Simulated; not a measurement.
**MP2/def2-TZVP run of CH4Si (SMILES C[SiH])**

What is the energy change on altering one bond length of CH4Si at MP2/def2-TZVP? 

The calculation is run with an electronic-structure code.

44 further runs of the same task are left out: 44 set aside as unsound or not needed.

### 1 The molecule

The species is CH4Si (6 atoms), meant as a singlet with charge 0. SMILES: `C[SiH]`. The coordinates come from a PBE0-D4/def2-TZVP relaxation.

Bond lengths: C1–Si2 1.892 Å, C1–H3 1.098 Å, C1–H4 1.091 Å, C1–H5 1.098 Å, Si2–H6 1.531 Å. Angles: C1–Si2–H6 94.2°, Si2–C1–H3 109.7°, Si2–C1–H4 113.8°, Si2–C1–H5 109.5°, H3–C1–H4 109.0°, H3–C1–H5 105.5°, H4–C1–H5 109.0°.

### 2 A single-point energy at MP2/def2-TZVP

input.yaml

```yaml
basis:
  gaussian:
    orbitals: def2-TZVP
crystal:
  periodic: [false, false, false]
  atoms:
    - {symbol: C, position_ang: [-0.093500, -0.366000, -0.370300]}
    - {symbol: Si, position_ang: [0.917300, 0.209800, 1.122300]}
    - {symbol: H, position_ang: [-1.156900, -0.410100, -0.102200]}
    - {symbol: H, position_ang: [0.215000, -1.335600, -0.763000]}
    - {symbol: H, position_ang: [-0.024000, 0.382000, -1.170800]}
    - {symbol: H, position_ang: [0.142200, 1.520000, 1.284000]}
magnetization:
  spin_polarized: false
correlation:
  method: mp2
  frozen_orbitals: {C: 1, H: 0, Si: 5}
accuracy: high
```

Run with:

```sh
$ dft run input.yaml --threads 1 --pin off --max-ram 3480MiB --events-out events.jsonl --progress --plain --runs-dir runs
```

Standard output:

```text
Warning: RAYON_NUM_THREADS=1 ignored (pool sized by the plan → 1); use --threads N
Functional definition: HF
  name "HF"
  exchange = exact_x
  correlation = 0
1657 factors; integrals over basis functions are off by at most 3.7e-9 eV
mean field evaluation 1: about -8953.0522 eV, gradient 2.6e1 eV
mean field evaluation 2: about -8953.0559 eV, gradient 2.6e1 eV
mean field evaluation 4: about -8954.8932 eV, gradient 2.3e0 eV
mean field evaluation 8: about -8954.9242 eV, gradient 7.2e-2 eV
mean field evaluation 16: about -8954.9242 eV, gradient 1.4e-8 eV
mean field -8954.92420106 eV, -329.0873945234 hartree, gradient 1.4e-8 eV, S^2 0.000000; 0 other end points of the search recorded, 0 dependent functions left out; unrestricted orbitals would lower it
6 core orbitals not correlated: weight in the atoms' cores, before any rotation towards them, 1.000 or more for the frozen orbitals, at most 0.000 for the correlated occupied ones
reference -8954.92420106 eV, -329.0873945234 hartree; 6, 6 occupied and 80, 80 virtual orbitals, 1657 factors
second order -7.43414527 eV of doubles, -0.00000000 eV of singles
Total energy: -8962.35834633 eV, -329.3605943230 hartree
```

It took 2.1 s on 1 thread of Arm Neoverse V2, shared host; peak memory 0.19 GiB.

### 3 The distorted shape at the same level

input.yaml

```yaml
crystal:
  periodic: [false, false, false]
  atoms:
    - {symbol: C, position_ang: [1.182545, -0.313081, -0.692011]}
    - {symbol: Si, position_ang: [2.193345, 0.262719, 0.800589]}
    - {symbol: H, position_ang: [-1.156900, -0.410100, -0.102200]}
    - {symbol: H, position_ang: [1.491045, -1.282681, -1.084711]}
    - {symbol: H, position_ang: [1.252045, 0.434919, -1.492511]}
    - {symbol: H, position_ang: [1.418245, 1.572919, 0.962289]}
basis:
  gaussian:
    orbitals: def2-TZVP
correlation:
  method: mp2
  frozen_orbitals: {C: 1, H: 0, Si: 5}
accuracy: high
```

Run with:

```sh
$ dft run input.yaml --threads 1 --pin off --max-ram 3480MiB --events-out events.jsonl --progress --plain --runs-dir runs
```

Standard output:

```text
Warning: RAYON_NUM_THREADS=1 ignored (pool sized by the plan → 1); use --threads N
Functional definition: HF
  name "HF"
  exchange = exact_x
  correlation = 0
1662 factors; integrals over basis functions are off by at most 3.6e-9 eV
mean field evaluation 1: about -8946.7557 eV, gradient 2.6e1 eV
mean field evaluation 2: about -8946.7601 eV, gradient 2.6e1 eV
mean field evaluation 4: about -8949.5334 eV, gradient 3.2e0 eV
mean field evaluation 8: about -8949.6481 eV, gradient 1.4e-1 eV
mean field evaluation 16: about -8949.6485 eV, gradient 9.1e-8 eV
mean field -8949.64851273 eV, -328.8935165533 hartree, gradient 9.1e-8 eV, S^2 0.000000; 1 other end points of the search recorded, 0 dependent functions left out; unrestricted orbitals would lower it
mean field evaluation 32: about -8951.6406 eV, gradient 3.2e-4 eV
unrestricted determinant -8951.64062999 eV, -328.9667255121 hartree, S^2 1.2928
6 core orbitals not correlated: weight in the atoms' cores, before any rotation towards them, 1.000 or more for the frozen orbitals, at most 0.000 for the correlated occupied ones
reference -8949.64851273 eV, -328.8935165533 hartree; 6, 6 occupied and 80, 80 virtual orbitals, 1662 factors
second order -7.88544314 eV of doubles, -0.00000000 eV of singles
Total energy: -8957.53395587 eV, -329.1833012437 hartree
```

Wall time 3 s (1 thread of Arm Neoverse V2, shared host); peak memory 0.21 GiB.

### 4 What came out

Level: MP2/def2-TZVP, 6 core orbitals frozen.

| quantity | value |
| --- | --- |
| first shape: total energy | -329.36059 Eh |
| first shape: correlation energy (6 core orbitals frozen) | -273.2 mEh |
| distorted shape: total energy | -329.18330 Eh |
| distorted shape: correlation energy (6 core orbitals frozen) | -289.8 mEh |
| energy change with the C1–H3 bond stretched from 1.098 to 2.415 Å | 4.824 eV |

One bond (distorted shape) is far stretched, which a spin-restricted single reference describes badly; perturbation theory on it can break down and give far too much correlation. With the C1–H3 bond stretched from 1.098 to 2.415 Å the energy rises by 4.82 eV (111 kcal/mol). The first shape isn't relaxed at this level, so the change isn't measured from a minimum. A restricted reference can't describe the breaking bond well at this length. The restricted solution (first shape) is unstable to spin breaking: an unrestricted one lies lower. The restricted solution (distorted shape) is unstable to spin breaking: an unrestricted one lies lower.
